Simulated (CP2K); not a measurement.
# N2H3 (hydrazinyl radical) at U-revPBE-D3(BJ)/TZV2P-MOLOPT-PBE-GTH (core potential), part 2 of 2

CP2K 2026.2.

## Step 3: The distorted shape, same level

Contents of calc.inp:

```
&global
  project_name calc
  run_type ENERGY
  print_level MEDIUM
&end global

&force_eval
  method QS
  &dft
    basis_set_file_name BASIS_MOLOPT_UZH
    potential_file_name POTENTIAL_UZH
    multiplicity 2
    spin_polarized T
    &qs
      method GPW
      eps_default 1.0E-10
    &end qs
    &mgrid
      cutoff 400
      rel_cutoff 50
      ngrids 4
    &end mgrid
    &poisson
      periodic NONE
      poisson_solver MULTIPOLE
    &end poisson
    &scf
      scf_guess ATOMIC
      eps_scf 1.0E-06
      max_scf 40
      &ot
        minimizer DIIS
        preconditioner FULL_ALL
      &end ot
      &outer_scf
        eps_scf 1.0E-06
        max_scf 5
      &end outer_scf
    &end scf
    &xc
      &xc_functional
        &pbe
          parametrization REVPBE
        &end pbe
      &end xc_functional
      &vdw_potential
        potential_type PAIR_POTENTIAL
        &pair_potential
          type DFTD3(BJ)
          parameter_file_name dftd3.dat
          reference_functional revPBE
          r_cutoff 15
        &end pair_potential
      &end vdw_potential
    &end xc
    &print
      &moments
        periodic F
        reference COM
        max_moment 1
      &end moments
      &mo_cubes
        nlumo 3
        nhomo -1
        write_cube F
      &end mo_cubes
      &hirshfeld OFF
      &end hirshfeld
    &end print
  &end dft
  &subsys
    &cell
      abc 8.8 9.2 8.7
      periodic NONE
    &end cell
    &coord
      SCALED T
      N    0.49308102   0.39443701   0.55652937
      N    0.50178830   0.54332712   0.43362580
      H    0.60074466   0.37993701   0.59759029
      H    0.39925534   0.58209777   0.40240971
      H    0.58315420   0.62006299   0.44645569
    &end coord
    &kind N
      basis_set TZV2P-MOLOPT-PBE-GTH-q5
      potential GTH-PBE-q5
    &end kind
    &kind H
      basis_set TZV2P-MOLOPT-PBE-GTH-q1
      potential GTH-PBE-q1
    &end kind
  &end subsys
&end force_eval
```

Launch:

```sh
$ OMP_NUM_THREADS=1 cp2k.psmp -i calc.inp > calc.out 2>&1
```

What it wrote:

```text
CP2K| version string:                                       CP2K version 2026.2
 CP2K| Input file name                                                  calc.inp

 GLOBAL| Basis set file name                                    BASIS_MOLOPT_UZH
 GLOBAL| Potential file name                                       POTENTIAL_UZH
 GLOBAL| Coordinate file name                                      __STD_INPUT__
 GLOBAL| Method name                                                        CP2K
 GLOBAL| Project name                                                       calc
 GLOBAL| Run type                                                         ENERGY
 GLOBAL| FFT library                                                       FFTW3
 GLOBAL| Diagonalization library                                       ScaLAPACK
 GLOBAL| Global print level                                               MEDIUM
 GLOBAL| Total number of message passing processes                             1
 GLOBAL| Number of threads for this process                                    1
 GLOBAL| CPU model name                                                  UNKNOWN

 CELL| Volume [angstrom^3]:                                           704.352000
 CELL| Vector a [angstrom]:       8.800     0.000     0.000   |a| =     8.800000
 CELL| Vector b [angstrom]:       0.000     9.200     0.000   |b| =     9.200000
 CELL| Vector c [angstrom]:       0.000     0.000     8.700   |c| =     8.700000
 CELL| Angle (b,c), alpha [degree]:                                    90.000000
 CELL| Angle (a,c), beta  [degree]:                                    90.000000
 CELL| Angle (a,b), gamma [degree]:                                    90.000000
 CELL| Numerically orthorhombic:                                             YES
 CELL| Periodicity                                                          NONE

 GENERATE|  Preliminary Number of Bonds generated:                             0
 GENERATE|  Achieved consistency in connectivity generation.

 PW_GRID| Information for grid number                                          1
 PW_GRID| Cutoff [a.u.]                                                     37.6
 PW_GRID| spherical cutoff:                                                   NO
 PW_GRID|   Bounds   1              0      49                Points:          50
 PW_GRID|   Bounds   2              0      49                Points:          50
 PW_GRID|   Bounds   3              0      49                Points:          50
 PW_GRID| Volume element (a.u.^3)  0.3803E-01     Volume (a.u.^3)      4753.2030
 PW_GRID| Grid span                                                    HALFSPACE

 DFT| Spin unrestricted (spin-polarized) Kohn-Sham calculation               UKS
 DFT| Multiplicity                                                             2
 DFT| Number of spin states                                                    2
 DFT| Charge                                                                   0
 DFT| Self-interaction correction (SIC)                                       NO
 DFT| Cutoffs: density                                              1.000000E-10
 DFT|          gradient                                             1.000000E-10
 DFT|          tau                                                  1.000000E-10
 DFT|          cutoff_smoothing_range                               0.000000E+00
 DFT| XC density smoothing                                                  NONE
 DFT| XC derivatives                                                          PW

 FUNCTIONAL| PBE:

 vdW POTENTIAL|                                                   Pair Potential
 vdW POTENTIAL|          DFT-D3 (Version 3.1)
 vdW POTENTIAL|          Potential Form: S. Grimme et al, JCP 132: 154104 (2010)
 vdW POTENTIAL|          BJ Damping: S. Grimme et al, JCC 32: 1456 (2011)
 vdW POTENTIAL|          Cutoff Radius [Bohr]:                             28.35
 vdW POTENTIAL|          s6 Scaling Factor:                               1.0000
 vdW POTENTIAL|          a1 Damping Factor:                               0.5238
 vdW POTENTIAL|          s8 Scaling Factor:                               2.3550
 vdW POTENTIAL|          a2 Damping Factor:                               3.5016
 vdW POTENTIAL|          Cutoff for CN calculation:                   0.1000E-05

 QS| Method:                                                                 GPW
 QS| Density plane wave grid type                        NON-SPHERICAL FULLSPACE
 QS| Number of grid levels:                                                    4
 QS| Density cutoff [a.u.]:                                                200.0
 QS| Multi grid cutoff [a.u.]: 1) grid level                               200.0
 QS|                           2) grid level                                66.7
 QS|                           3) grid level                                22.2
 QS|                           4) grid level                                 7.4
 QS| Grid level progression factor:                                          3.0
 QS| Relative density cutoff [a.u.]:                                        25.0
 QS| Interaction thresholds: eps_pgf_orb:                                1.0E-05
 QS|                         eps_filter_matrix:                          0.0E+00
 QS|                         eps_core_charge:                            1.0E-12
 QS|                         eps_rho_gspace:                             1.0E-10
 QS|                         eps_rho_rspace:                             1.0E-10
 QS|                         eps_gvg_rspace:                             1.0E-05
 QS|                         eps_ppl:                                    1.0E-02
[... 147 lines left out ...]
  Step     Update method      Time    Convergence         Total energy    Change
[... 1 line left out ...]
  Decoupling Energy:                                               0.0009692857
[... 1 line left out ...]
  Decoupling Energy:                                               0.0010625753
[... 1 line left out ...]
  Decoupling Energy:                                               0.0003663975
[... 1 line left out ...]
  Decoupling Energy:                                               0.0001187535
[... 1 line left out ...]
  Decoupling Energy:                                               0.0001942272
[... 1 line left out ...]
  Decoupling Energy:                                               0.0001732615
[... 1 line left out ...]
  Decoupling Energy:                                               0.0001931432
[... 1 line left out ...]
  Decoupling Energy:                                               0.0002074710
[... 1 line left out ...]
  Decoupling Energy:                                               0.0002030666
[... 1 line left out ...]
  Decoupling Energy:                                               0.0002040421
[... 1 line left out ...]
  Decoupling Energy:                                               0.0002014397
[... 1 line left out ...]
  Decoupling Energy:                                               0.0002017908
[... 1 line left out ...]
  Decoupling Energy:                                               0.0002016561
[... 1 line left out ...]
  Decoupling Energy:                                               0.0002013231
[... 1 line left out ...]
  Decoupling Energy:                                               0.0002014157
[... 1 line left out ...]
  Decoupling Energy:                                               0.0002011420
[... 1 line left out ...]
  Decoupling Energy:                                               0.0002010757
[... 1 line left out ...]
  Decoupling Energy:                                               0.0002010235
[... 1 line left out ...]
  Decoupling Energy:                                               0.0002009981
    19 OT DIIS     0.15E+00    1.4     0.00000236       -21.5918470611 -5.54E-09
  Decoupling Energy:                                               0.0002009707
    20 OT DIIS     0.15E+00    1.4     0.00000147       -21.5918470629 -1.79E-09
  Decoupling Energy:                                               0.0002009637
    21 OT DIIS     0.15E+00    1.4     0.00000083       -21.5918470636 -7.04E-10

  *** SCF run converged in    21 steps ***

  Electronic density on regular grids:        -13.0000000000        0.0000000000
  Core density on regular grids:               12.9999999994       -0.0000000006
  Total charge density on r-space grids:       -0.0000000006
  Total charge density g-space grids:          -0.0000000006

  Overlap energy of the core charge distribution:               0.00000028451098
  Self energy of the core charge distribution:                -53.91393203421735
  Core Hamiltonian energy:                                     15.66182297102141
  Hartree energy:                                              22.67046994171619
  Exchange-correlation energy:                                 -6.00585383876775
  Dispersion energy:                                           -0.00435438785105

  Total energy:                                               -21.59184706358757

  outer SCF iter =    1 RMS gradient =   0.83E-06 energy =        -21.5918470636
  outer SCF loop converged in   1 iterations or   21 steps

  Integrated spin density:                                          1.0000000000
  Integrated absolute spin density:                                 1.0775816603
  Ideal and single determinant S**2 :                    0.750000       0.754577

 !-----------------------------------------------------------------------------!
                     Mulliken Population Analysis

 #  Atom  Element  Kind  Atomic population (alpha,beta) Net charge  Spin moment
       1     N        1         2.921391     2.110952    -0.032343     0.810440
       2     N        1         2.617353     2.449936    -0.067289     0.167417
       3     H        2         0.486584     0.473318     0.040098     0.013266
       4     H        2         0.484777     0.481069     0.034154     0.003709
       5     H        2         0.489894     0.484726     0.025380     0.005169
 # Total charge and spin        7.000000     6.000000     0.000000     1.000000

 !-----------------------------------------------------------------------------!

 ELECTRIC/MAGNETIC MOMENTS
  Reference Point [Bohr]              8.32119803      8.25079939      8.11867758
  Charges
    Electronic=    -13.00000000    Core=    13.00000000    Total=     0.00000000
  Dipoles are based on the traditional operator.
  Dipole moment [Debye]
    X=  0.1052884E+01 Y=  0.1713655E+01 Z=  0.3500992E-01  Total=      2.0115676

  Eigenvalues of the occupied subspace spin            1
 ---------------------------------------------
      -0.80305925     -0.70652804     -0.45747571     -0.39269185
      -0.29225096     -0.27319924     -0.20182005
 Fermi Energy [eV] :   -5.491803

  Eigenvalues of the occupied subspace spin            2
 ---------------------------------------------
      -0.78796255     -0.67690593     -0.45477544     -0.38575293
      -0.26829428     -0.23478203
 Fermi Energy [eV] :   -6.388744

  Using OT eigensolver for additional unoccupied orbitals spin            1
  Lowest Eigenvalues of the unoccupied subspace spin            1
 -----------------------------------------------------
 WARNING : did not converge in ot_eigensolver
 number of iterations          299  exceeded maximum
 current gradient / target gradient   3.9940255626213974E-003  /    1.0000000000000001E-005
      -0.06034252      0.03252989      0.08654686

  Using OT eigensolver for additional unoccupied orbitals spin            2
  Lowest Eigenvalues of the unoccupied subspace spin            2
 -----------------------------------------------------
 WARNING : did not converge in ot_eigensolver
 number of iterations          299  exceeded maximum
 current gradient / target gradient   1.1969003720181841E-004  /    1.0000000000000001E-005
      -0.12207110     -0.04645982      0.03609792

 HOMO - LUMO gap [eV] :    3.849800
 HOMO - LUMO gap [eV] :    3.067020

 ENERGY| Total FORCE_EVAL ( QS ) energy [hartree]            -21.591847063587569

 MEMORY| Estimated peak process memory [MiB]                                 801

 -------------------------------------------------------------------------------
 ----                             MULTIGRID INFO                            ----
 -------------------------------------------------------------------------------
 count for grid        1:          13239          cutoff [a.u.]          200.00
 count for grid        2:           5073          cutoff [a.u.]           66.67
 count for grid        3:           2955          cutoff [a.u.]           22.22
 count for grid        4:           1887          cutoff [a.u.]            7.41
 total gridlevel count  :          23154

 -------------------------------------------------------------------------------
 -                                                                             -
 -                                T I M I N G                                  -
 -                                                                             -
 -------------------------------------------------------------------------------
 SUBROUTINE                       CALLS  ASD         SELF TIME        TOTAL TIME
                                MAXIMUM       AVERAGE  MAXIMUM  AVERAGE  MAXIMUM
 CP2K                                 1  1.0    0.109    0.109   33.622   33.622
 qs_energies                          1  2.0    0.000    0.000   33.149   33.149
 scf_env_do_scf                       1  3.0    0.000    0.000   30.110   30.110
 scf_env_do_scf_inner_loop           21  4.0    0.002    0.002   28.779   28.779
 qs_ks_update_qs_env                 22  5.0    0.000    0.000   25.007   25.007
 rebuild_ks_matrix                   21  6.0    0.000    0.000   25.005   25.005
 qs_ks_build_kohn_sham_matrix        21  7.0    0.003    0.003   25.005   25.005
 qs_vxc_create                       21  8.0    0.000    0.000   19.947   19.947
 xc_vxc_pw_create                    21  9.0    0.295    0.295   19.947   19.947
 fft_wrap_pw1pw2                    704 10.4    0.012    0.012   18.085   18.085
 fft_wrap_pw1pw2_200                446 11.9    0.115    0.115   17.592   17.592
 xc_rho_set_and_dset_create          21 10.0    0.289    0.289   11.271   11.271
 xc_pw_derive                       252 11.0    0.002    0.002   10.981   10.981
 fft3d_s                            705 12.3   10.257   10.257   10.268   10.268
 xc_pw_divergence                    42 10.0    0.001    0.001    8.186    8.186
 -------------------------------------------------------------------------------

 -------------------------------------------------------------------------------
```

Wall time 34 s (1 thread of Arm Neoverse V1, shared host); peak memory 0.78 GiB.

## Step 4: What came out

This closing draws on all 2 parts.

At U-revPBE-D3(BJ)/TZV2P-MOLOPT-PBE-GTH (core potential):

| quantity | value |
| --- | --- |
| first shape: total energy | -21.64593 Eh |
| first shape: dipole moment | 2.54 D |
| first shape: HOMO energy (highest over α and β) | -3.89 eV |
| first shape: LUMO energy (lowest over α and β) | -1.86 eV |
| first shape: dispersion energy | -12.06 kJ/mol |
| first shape: ⟨S²⟩ | 0.753 |
| distorted shape: total energy | -21.59185 Eh |
| distorted shape: dipole moment | 2.01 D |
| distorted shape: HOMO energy (highest over α and β) | -5.49 eV |
| distorted shape: LUMO energy (lowest over α and β) | -3.32 eV |
| distorted shape: dispersion energy | -11.43 kJ/mol |
| distorted shape: ⟨S²⟩ | 0.755 |
| energy change with the N1–N2 bond stretched from 1.338 to 1.739 Å | 1.472 eV |

**Reading.** With the N1–N2 bond stretched from 1.338 to 1.739 Å the energy rises by 1.47 eV (34 kcal/mol). The first shape isn't relaxed at this level, so the change isn't measured from a minimum.
